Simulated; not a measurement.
**Telling isomers of AlClH3Si apart by their spectra**

These gas-phase data were calculated for one isomer of AlClH3Si at PBE0-D3(BJ)/pcseg-1 (harmonic, unscaled wavenumbers; equilibrium rotational constants with average atomic masses):

```
rotational constants            : 15.73, 2.044, 1.811 GHz
all wavenumbers above 1500 cm⁻¹ : 2249, 1969, 1944
```

Candidates:

(1) `[SiH3][Al][Cl]`, a doublet
(2) `[AlH2][SiH]Cl`, a doublet
(3) `[SiH2][AlH][Cl]`, a doublet

**Question.** Which candidate do the data belong to?

**Answer.** Candidate (2). The band at 1969 cm⁻¹ lies where the Al–H stretch is expected; (1) has no mode between 1700 and 2050 cm⁻¹. 1 mode lies between 2000 and 2380 cm⁻¹, one for each Si–H bond, while (3) has 2.

The same quantities for all candidates:

|  | rotational constants (GHz) | wavenumbers above 1500 cm⁻¹ | E above the lowest, PBE0-D3(BJ)/pcseg-1 (kcal/mol) |
| --- | --- | --- | --- |
| (1) | 13.9, 1.953, 1.748 | 2244, 2234, 2217 | 0.0 |
| (2) | 15.73, 2.044, 1.811 | 2249, 1969, 1944 | 23.3 |
| (3) | 14.21, 2.067, 1.805 | 2276, 2251, 1977 | 4.2 |

Harmonic stretches to hydrogen usually lie a few per cent above observed fundamentals. Each candidate is one conformer. Open shells are spin-unrestricted. Programs: an electronic-structure code.

Timing: 7 timed runs behind this (inputs of 6 atoms) took 44 s to 2.8 min of wall time each (median 2 min), on one thread of AMD EPYC 7R43 (Zen 3). Launch command: `dft run input.yaml --threads 1 --pin off --max-ram 2610MiB --events-out events.jsonl --progress --plain --runs-dir runs`. The hosts were shared with other jobs. The program was a development build.
